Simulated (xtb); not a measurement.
**C2H4N2S2 (dithiooxamide) at GFN-FF**

What is the energy change on altering one bond length of C2H4N2S2 (dithiooxamide) at GFN-FF? 

The results are computed with xtb 6.7.1.

11 further runs of the same task are left out: 11 set aside as unsound or not needed.

**1. The system as given**

The species is C2H4N2S2 (10 atoms), meant as a singlet with charge 0. As SMILES, `NC(=S)C(N)=S`. Geometry: relaxed at GFN2-xTB. This is one conformer, not always the lowest.

Bond lengths: N1–C2 1.331 Å, C2–S3 1.650 Å, C2–C4 1.476 Å, C4–N5 1.331 Å, C4–S6 1.650 Å, N1–H7 1.005 Å, N1–H8 1.014 Å, N5–H9 1.005 Å, N5–H10 1.014 Å. Some angles: N1–C2–S3 123.2°, N1–C2–C4 116.3°, S3–C2–C4 120.5°, C2–C4–N5 116.3°, C2–C4–S6 120.5°, N5–C4–S6 123.2°, C2–N1–H7 120.5°, C2–N1–H8 118.1°, C4–N5–H9 120.5°, C4–N5–H10 118.0°.

**2. Energy and gradient at GFN-FF**

The input, in.coord:

```
$coord angs
    -0.3596600    -1.7397700    -0.1817700  N
     0.3680200    -0.6260700    -0.1318800  C
     2.0038100    -0.6066600    -0.3466400  S
    -0.3681500     0.6263100     0.1304900  C
     0.3596900     1.7398500     0.1817500  N
    -2.0046200     0.6073100     0.3421600  S
     0.0778400    -2.6278500    -0.3567700  H
    -1.3603600    -1.6625000    -0.0396300  H
    -0.0772900     2.6276300     0.3594000  H
     1.3607100     1.6617300     0.0428900  H
$end
```

The run is started by

```bash
xtb --gff --grad -- in.coord | tee out.txt
```

Output:

```text
* xtb version 6.7.1
   ID    Z sym.   atoms
    1    7 N      1, 5
    2    6 C      2, 4
    3   16 S      3, 6
    4    1 H      7-10

           -------------------------------------------------
          |                Calculation Setup                |
           -------------------------------------------------

          program call               : xtb --gff --grad -- in.coord
          coordinate file            : in.coord
          omp threads                :                     1

          ==================== Thresholds ====================
          CN  :   150.00000
          rep :   500.00000
          disp:  2500.00000
          HB1 :   250.00000
          HB2 :   450.00000

          Pauling EN used:
          Z : 1  EN :  2.20
          Z : 6  EN :  2.55
          Z : 7  EN :  3.04
          Z :16  EN :  2.58
          electric field strengths (au): 0.000

           -------------------------------------------------
          |           Force Field Initialization            |
           -------------------------------------------------

          distances ...
          ----------------------------------------
          generating topology and atomic info file ...
          pair mat ...
          computing topology distances matrix with Floyd-Warshall algo ...
          making topology EEQ charges ...
          #fragments for EEQ constrain: 1
          ----------------------------------------
          generating topology and atomic info file ...
          pair mat ...
          computing topology distances matrix with Floyd-Warshall algo ...
          making topology EEQ charges ...
          #fragments for EEQ constrain: 1
          rings ...
          # BATM   40
          # H in HB   4

  atom   neighbors  erfCN metchar sp-hybrid imet pi  qest     coordinates
    1  N       3    2.85   0.00         3    0    1  -0.286   -0.679659   -3.287689   -0.343496
    2  C       3    2.84   0.00         2    0    1   0.062    0.695457   -1.183101   -0.249217
    3  S       1    1.10   0.00         2    0    1  -0.054    3.786652   -1.146421   -0.655055
    4  C       3    2.84   0.00         2    0    1   0.062   -0.695703    1.183554    0.246590
    5  N       3    2.85   0.00         3    0    1  -0.286    0.679716    3.287840    0.343458
    6  S       1    1.10   0.00         2    0    1  -0.054   -3.788183    1.147650    0.646589
    7  H       1    0.98   0.00         0    0    0   0.139    0.147096   -4.965917   -0.674198
    8  H       1    0.98   0.00         0    0    0   0.139   -2.570708   -3.141670   -0.074890
    9  H       1    0.98   0.00         0    0    0   0.139   -0.146057    4.965501    0.679168
   10  H       1    0.98   0.00         0    0    0   0.139    2.571369    3.140215    0.081050

          #atoms :   10
          #bonds :   9
          #angl  :   12
          #tors  :   16
          #nmol  :   1
          #optfrag :   1
           -------------------------------------------------
          |                   G F N - F F                   |
          |          A general generic force-field          |
          |                  Version 1.0.3                  |
           -------------------------------------------------
          Number of HB bonds (bound hydrogen)     264
          Number of HB bonds (unbound hydrogen)   96
          Number of XB bonds                      0

 E+G (total)                   0 d,  0 h,  0 min,  0.000 sec
 distance/D3 list               ...        0 min,  0.000 sec (  0.911%)
 non bonded repulsion           ...        0 min,  0.000 sec ( 15.026%)
 dCN                            ...        0 min,  0.000 sec (  4.713%)
 EEQ energy and q               ...        0 min,  0.000 sec ( 10.449%)
 D3                             ...        0 min,  0.000 sec ( 10.936%)
 EEQ gradient                   ...        0 min,  0.000 sec (  2.173%)
 bonds                          ...        0 min,  0.000 sec (  7.842%)
 bend and torsion               ...        0 min,  0.000 sec (  9.881%)
 bonded ATM                     ...        0 min,  0.000 sec (  5.313%)
 HB/XB (incl list setup)        ...        0 min,  0.000 sec ( 27.622%)

         :::::::::::::::::::::::::::::::::::::::::::::::::::::
         ::                     SUMMARY                     ::
         :::::::::::::::::::::::::::::::::::::::::::::::::::::
         :: total energy              -1.688096992590 Eh    ::
         :: gradient norm              0.041433951392 Eh/a0 ::
         ::.................................................::
         :: bond energy               -1.763341226583 Eh    ::
         :: angle energy               0.011784349382 Eh    ::
         :: torsion energy             0.000000426060 Eh    ::
         :: repulsion energy           0.110635437147 Eh    ::
         :: electrostat energy        -0.039247254777 Eh    ::
         :: dispersion energy         -0.006235093163 Eh    ::
         :: HB energy                 -0.000045297680 Eh    ::
         :: XB energy                  0.000000000000 Eh    ::
         :: bonded atm energy         -0.001648332978 Eh    ::
         :: external energy            0.000000000000 Eh    ::
         :: add. restraining           0.000000000000 Eh    ::
         :: total charge              -0.000000000000 e     ::
         :::::::::::::::::::::::::::::::::::::::::::::::::::::

           -------------------------------------------------
          |                Property Printout                |
           -------------------------------------------------

molecular dipole:
                 x           y           z       tot (Debye)
 q only:        0.000      -0.000       0.003       0.007

           -------------------------------------------------
          | TOTAL ENERGY               -1.688096992590 Eh   |
          | GRADIENT NORM               0.041433951392 Eh/α |
           -------------------------------------------------
########################################################################
[WARNING] Runtime exception occurred
-1- gfnff_setup: Could not read topology file.
########################################################################

------------------------------------------------------------------------
------------------------------------------------------------------------
 total:
 * wall-time:     0 d,  0 h,  0 min,  0.003 sec
 *  cpu-time:     0 d,  0 h,  0 min,  0.003 sec
 * ratio c/w:     0.999 speedup
 SCF:
 * wall-time:     0 d,  0 h,  0 min,  0.000 sec
 *  cpu-time:     0 d,  0 h,  0 min,  0.000 sec
 * ratio c/w:     0.998 speedup
```

Standard error:

```text
normal termination of xtb
```

Run time: 0.026 s. Hardware: 1 thread of Intel Xeon Platinum 8375C at 2.90GHz (Ice Lake), shared host.

**3. The distorted shape at the same level**

The input, .CHRG:

```
0
```

The input, .UHF:

```
0
```

The input, mol.xyz:

```xyz
10
C2H4N2S2
N     -0.42526500    -1.60659900    -0.15552800
C      0.30241500    -0.49289900    -0.10563800
S      1.93820500    -0.47348900    -0.32039800
C     -0.43375500     0.75948100     0.15673200
N      0.29408500     1.87302100     0.20799200
S     -2.07022500     0.74048100     0.36840200
H      0.07784000    -2.62785000    -0.35677000
H     -1.42596500    -1.52932900    -0.01338800
H     -0.14289500     2.76080100     0.38564200
H      1.29510500     1.79490100     0.06913200
```

The run is started by

```bash
xtb mol.xyz --gfnff --grad > mol.out 2> xtb.err
```

Output:

```text
* xtb version 6.7.1
   ID    Z sym.   atoms
    1    7 N      1, 5
    2    6 C      2, 4
    3   16 S      3, 6
    4    1 H      7-10

           -------------------------------------------------
          |                Calculation Setup                |
           -------------------------------------------------

          program call               : xtb mol.xyz --gfnff --grad
          coordinate file            : mol.xyz
          omp threads                :                     1

          charge from .CHRG file: 0

          ==================== Thresholds ====================
          CN  :   150.00000
          rep :   500.00000
          disp:  2500.00000
          HB1 :   250.00000
          HB2 :   450.00000

          Pauling EN used:
          Z : 1  EN :  2.20
          Z : 6  EN :  2.55
          Z : 7  EN :  3.04
          Z :16  EN :  2.58
          electric field strengths (au): 0.000

           -------------------------------------------------
          |           Force Field Initialization            |
           -------------------------------------------------

          distances ...
          ----------------------------------------
          generating topology and atomic info file ...
          pair mat ...
          computing topology distances matrix with Floyd-Warshall algo ...
          making topology EEQ charges ...
          #fragments for EEQ constrain: 1
          ----------------------------------------
          generating topology and atomic info file ...
          pair mat ...
          computing topology distances matrix with Floyd-Warshall algo ...
          making topology EEQ charges ...
          #fragments for EEQ constrain: 1
          rings ...
          # BATM   40
          # H in HB   4

  atom   neighbors  erfCN metchar sp-hybrid imet pi  qest     coordinates
    1  N       3    2.82   0.00         3    0    1  -0.286   -0.803634   -3.036032   -0.293905
    2  C       3    2.84   0.00         2    0    1   0.062    0.571482   -0.931444   -0.199627
    3  S       1    1.10   0.00         2    0    1  -0.054    3.662677   -0.894765   -0.605464
    4  C       3    2.84   0.00         2    0    1   0.062   -0.819678    1.435211    0.296181
    5  N       3    2.85   0.00         3    0    1  -0.286    0.555740    3.539497    0.393048
    6  S       1    1.10   0.00         2    0    1  -0.054   -3.912158    1.399306    0.696179
    7  H       1    0.93   0.03         0    0    0   0.139    0.147096   -4.965917   -0.674198
    8  H       1    0.98   0.00         0    0    0   0.139   -2.694683   -2.890013   -0.025300
    9  H       1    0.98   0.00         0    0    0   0.139   -0.270032    5.217158    0.728758
   10  H       1    0.98   0.00         0    0    0   0.139    2.447394    3.391871    0.130641

          #atoms :   10
          #bonds :   9
          #angl  :   12
          #tors  :   16
          #nmol  :   1
          #optfrag :   1
           -------------------------------------------------
          |                   G F N - F F                   |
          |          A general generic force-field          |
          |                  Version 1.0.3                  |
           -------------------------------------------------
          Number of HB bonds (bound hydrogen)     264
          Number of HB bonds (unbound hydrogen)   96
          Number of XB bonds                      0

 E+G (total)                   0 d,  0 h,  0 min,  0.000 sec
 distance/D3 list               ...        0 min,  0.000 sec (  0.703%)
 non bonded repulsion           ...        0 min,  0.000 sec ( 14.682%)
 dCN                            ...        0 min,  0.000 sec (  5.101%)
 EEQ energy and q               ...        0 min,  0.000 sec ( 10.070%)
 D3                             ...        0 min,  0.000 sec ( 11.835%)
 EEQ gradient                   ...        0 min,  0.000 sec (  2.009%)
 bonds                          ...        0 min,  0.000 sec (  7.146%)
 bend and torsion               ...        0 min,  0.000 sec (  9.739%)
 bonded ATM                     ...        0 min,  0.000 sec (  5.039%)
 HB/XB (incl list setup)        ...        0 min,  0.000 sec ( 28.360%)

         :::::::::::::::::::::::::::::::::::::::::::::::::::::
         ::                     SUMMARY                     ::
         :::::::::::::::::::::::::::::::::::::::::::::::::::::
         :: total energy              -1.676496348802 Eh    ::
         :: gradient norm              0.120286746508 Eh/a0 ::
         ::.................................................::
         :: bond energy               -1.744572749972 Eh    ::
         :: angle energy               0.010492323483 Eh    ::
         :: torsion energy             0.000000426019 Eh    ::
         :: repulsion energy           0.102459080871 Eh    ::
         :: electrostat energy        -0.036964052781 Eh    ::
         :: dispersion energy         -0.006219408592 Eh    ::
         :: HB energy                 -0.000045292876 Eh    ::
         :: XB energy                  0.000000000000 Eh    ::
         :: bonded atm energy         -0.001646674956 Eh    ::
         :: external energy            0.000000000000 Eh    ::
         :: add. restraining           0.000000000000 Eh    ::
         :: total charge               0.000000000000 e     ::
         :::::::::::::::::::::::::::::::::::::::::::::::::::::

           -------------------------------------------------
          |                Property Printout                |
           -------------------------------------------------

molecular dipole:
                 x           y           z       tot (Debye)
 q only:        0.011       0.016       0.003       0.049

           -------------------------------------------------
          | TOTAL ENERGY               -1.676496348802 Eh   |
          | GRADIENT NORM               0.120286746508 Eh/α |
           -------------------------------------------------
########################################################################
[WARNING] Runtime exception occurred
-1- gfnff_setup: Could not read topology file.
########################################################################

------------------------------------------------------------------------
------------------------------------------------------------------------
 total:
 * wall-time:     0 d,  0 h,  0 min,  0.003 sec
 *  cpu-time:     0 d,  0 h,  0 min,  0.003 sec
 * ratio c/w:     0.999 speedup
 SCF:
 * wall-time:     0 d,  0 h,  0 min,  0.000 sec
 *  cpu-time:     0 d,  0 h,  0 min,  0.000 sec
 * ratio c/w:     0.996 speedup
```

Standard error:

```text
normal termination of xtb
```

Wall time 0.026 s (1 thread of Intel Xeon Platinum 8375C at 2.90GHz (Ice Lake), shared host).

**4. What came out**

At GFN-FF:

```
                                                         quantity          value
                      first shape: steric energy (arbitrary zero)    -1.68810 Eh
                 first shape: dipole moment (from atomic charges)         0.01 D
                                   first shape: dispersion energy  -16.37 kJ/mol
                            first shape: largest force on an atom     0.942 eV/Å
                  distorted shape: steric energy (arbitrary zero)    -1.67650 Eh
             distorted shape: dipole moment (from atomic charges)         0.05 D
                               distorted shape: dispersion energy  -16.33 kJ/mol
                        distorted shape: largest force on an atom     4.188 eV/Å
energy change with the N1–H7 bond stretched from 1.005 to 1.156 Å       0.316 eV
```

In words: With the N1–H7 bond stretched from 1.005 to 1.156 Å the energy rises by 0.32 eV (30.5 kJ/mol). The first shape isn't relaxed at this level, so the change isn't measured from a minimum. The largest force (first shape) is 0.94 eV/Å: the shape isn't a stationary point for this species at this level.
